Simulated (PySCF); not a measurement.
# doublet NH+ at 6 levels

Aim: a comparison of 6 runs (UHF/STO-3G, UB3LYP/6-31G*, U-wB97M-V/aug-cc-pVTZ, UBHLYP/aug-cc-pVTZ, UM06-2X/aug-cc-pVTZ, USVWN5/aug-cc-pVTZ) of doublet NH+. Input form: a Python script.

Program for the calculation: PySCF 2.14.0.

3 further runs of the same task are left out: 3 set aside as unsound or not needed. Runs told in other sessions of the task aren't counted.

### 1 Starting point

NH+: 2 atoms, total charge +1, spin state doublet. As SMILES of the parent species, `[NH]`. The bond length is the one measured for the parent species. That shape belongs to the parent species and isn't relaxed for this state.

Bond lengths: N1–H2 1.036 Å.

### 2 The energy at UHF/STO-3G (run 1)

File job.py:

```python
from pyscf import gto

mol = gto.M(
    atom='N 0.000000 0.000000 0.000000; H 0.000000 0.000000 1.036210',
    spin=1,
    max_memory=1860,
    charge=1,
    basis='sto-3g',
    verbose=3,
)

mf = mol.UHF()
mf.conv_tol = 1e-10
mf.kernel()
if not mf.converged:
    mf = mf.newton().run(mf.mo_coeff, mf.mo_occ)

e_final = mf.e_tot
print('Final energy', e_final)
```

Launch:

```sh
$ OMP_NUM_THREADS=1 python job.py
```

Log:

```text
converged SCF energy = -53.8268990133635  <S^2> = 0.75247152  2S+1 = 2.00247
Final energy -53.82689901336353
```

It took 0.74 s on 1 thread of Arm Neoverse V1, shared host; peak memory 0.11 GiB.

### 3 A single-point energy at UB3LYP/6-31G(d) (spherical functions) (run 2)

File run.py:

```python
from pyscf import gto, dft

mol = gto.M(
    atom='''
N      0.000000     0.000000     0.000000
H      0.000000     0.000000     1.958153
''',
    verbose=3,
    basis='6-31g*',
    spin=1,
    charge=1,
    max_memory=1860,
    unit='bohr',
)

mf = dft.UKS(mol)
mf.xc = 'b3lyp'
mf.conv_tol = 1e-10
mf.grids.level = 5
mf.kernel()
if not mf.converged:
    mf = mf.newton().run(mf.mo_coeff, mf.mo_occ)

e_final = mf.e_tot
print('E = %.10f Eh' % e_final)
```

Launch:

```sh
$ OMP_NUM_THREADS=1 python run.py
```

Log:

```text
converged SCF energy = -54.7178522503045  <S^2> = 0.75207285  2S+1 = 2.0020718
E = -54.7178522503 Eh
```

It took 1.7 s on 1 thread of Arm Neoverse V1, shared host; peak memory 0.17 GiB.

### 4 A single-point energy at U-wB97M-V/aug-cc-pVTZ (run 3)

File job.py:

```python
from pyscf import gto, dft

system = gto.Mole()
system.atom = [
    ('N', (0.000000, 0.000000, 0.000000)),
    ('H', (0.000000, 0.000000, 1.036210)),
]
system.verbose = 4
system.charge = 1
system.basis = 'aug-cc-pvtz'
system.spin = 1
system.max_memory = 1860
system.build()

mf = dft.UKS(system, xc='wb97m-v')
mf.grids.level = 5
mf.conv_tol = 1e-10
mf.nlcgrids.level = 1
mf.kernel()
if not mf.converged:
    mf = mf.newton().run(mf.mo_coeff, mf.mo_occ)

e_final = mf.e_tot
print('Final energy', e_final)
```

Launch:

```sh
$ OMP_NUM_THREADS=1 python job.py
```

Log:

```text
PySCF version 2.14.0

[... 59 lines left out ...]
[... the frontier-level lines of each cycle are left out ...]
[... 3 lines left out ...]
[... 38 lines left out ...]
converged SCF energy = -54.7257733950354  <S^2> = 0.75204227  2S+1 = 2.0020412
Final energy -54.7257733950354
```

It took 14 s on 1 thread of Arm Neoverse V1, shared host; peak memory 0.36 GiB.

Runs 4 to 5 aren't shown in full; the table further down has their settings and results.

### 5 A single-point energy at USVWN5/aug-cc-pVTZ (run 6)

File job.py:

```python
from pyscf import gto, dft

system = gto.M(
    atom=[
    ('N', (0.000000, 0.000000, 0.000000)),
    ('H', (0.000000, 0.000000, 1.036210)),
],
    verbose=4,
    basis='aug-cc-pvtz',
    spin=1,
    charge=1,
    max_memory=1860,
)

myscf = dft.UKS(system, xc='svwn')
myscf.grids.level = 5
myscf.conv_tol = 1e-10
myscf.kernel()
if not myscf.converged:
    myscf = myscf.newton().run(myscf.mo_coeff, myscf.mo_occ)

e_final = myscf.e_tot
print('E = %.10f Eh' % e_final)
```

Launch:

```sh
$ OMP_NUM_THREADS=1 python job.py
```

Log:

```text
PySCF version 2.14.0

[... 51 lines left out ...]
[... the frontier-level lines of each cycle are left out ...]
[... 36 lines left out ...]
converged SCF energy = -54.2486594266903  <S^2> = 0.75161591  2S+1 = 2.0016153
E = -54.2486594267 Eh
```

Wall time 3.3 s (1 thread of Arm Neoverse V1, shared host); peak memory 0.2 GiB.

### 6 Overview of the runs

```csv
run,level,integration grid,nlc grid,energy (Eh),HOMO energy (eV),LUMO energy (eV),⟨S²⟩,wall time
1,UHF/STO-3G,–,–,-53.826899,-27.18,-10.88,0.752,0.74 s
2,UB3LYP/6-31G* (spherical functions),5,–,-54.717852,-22.20,-18.13,0.752,1.7 s
3,U-wB97M-V/aug-cc-pVTZ,5,1,-54.725773,-24.71,-14.94,0.752,14 s
4,UBHLYP/aug-cc-pVTZ,5,–,-54.725116,-24.59,-15.60,0.753,4.8 s
5,UM06-2X/aug-cc-pVTZ,5,–,-54.718324,-24.16,-15.88,0.752,19 s
6,USVWN5/aug-cc-pVTZ,5,–,-54.248659,-20.35,-20.23,0.752,3.3 s
```

### 7 Outcome

| quantity | value |
| --- | --- |
| run 6: total energy | -54.24866 Eh |
| run 6: HOMO energy (highest over α and β) | -20.35 eV |
| run 6: LUMO energy (lowest over α and β) | -20.23 eV |
| run 6: ⟨S²⟩ | 0.752 |

What this shows: Totals of different functionals can't be ranked against each other. In run 1 the basis is minimal, so the values are rough. All runs together took 43 s, the longest 19 s.
